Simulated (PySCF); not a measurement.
CH$_{4}$, triplet, at the geometry of the source list (a higher spin typed on purpose: for a closed-shell molecule this is an excited state). Base run: PySCF with HF/6-311G**.

Here is a job for PySCF.
```python
from pyscf import gto, scf

mol = gto.Mole()
mol.atom = '''
    C    -0.000000   -0.000000    0.000000
    H    -0.706400   -0.282000   -0.768700
    H     0.115100    1.075200    0.007000
    H    -0.364700   -0.329700    0.963100
    H     0.956000   -0.463500   -0.201400
'''
mol.basis = '6-311g**'
mol.charge = 0
mol.spin = 2
mol.verbose = 4
mol.build()

mf = scf.UHF(mol)
mf.kernel()
mo_i, mo_e, stable_i, stable_e = mf.stability(internal=True, external=True, return_status=True, nroots=6, tol=1e-6)
print('internally stable:', stable_i, ' externally stable:', stable_e)
if not stable_i:
    umf = mf.copy()
    umf.scf_summary = {}
    umf.kernel(umf.make_rdm1(mo_i, mf.mo_occ))
```

The bond that is stretched is that between atoms 5 and 1. A test that says stable can miss a lower solution.

The base run was repeated with changes; each row names its change, and settings that it needs were set with it.

```csv
change,ΔE vs base (kcal/mol),<S^2>,stability test says
base,0.000,2.015,internal instability
bond × 1.25,-70.0,2.008,external instability
bond × 1.5,-111.9,2.009,external instability
bond × 1.8,-140.0,2.009,external instability
bond × 2.2,-155.9,2.008,external instability
bond × 3.0,-163.0,2.008,external instability
```

On stretching, the SCF can end on different states; <S^2> shows the spin contamination of each.
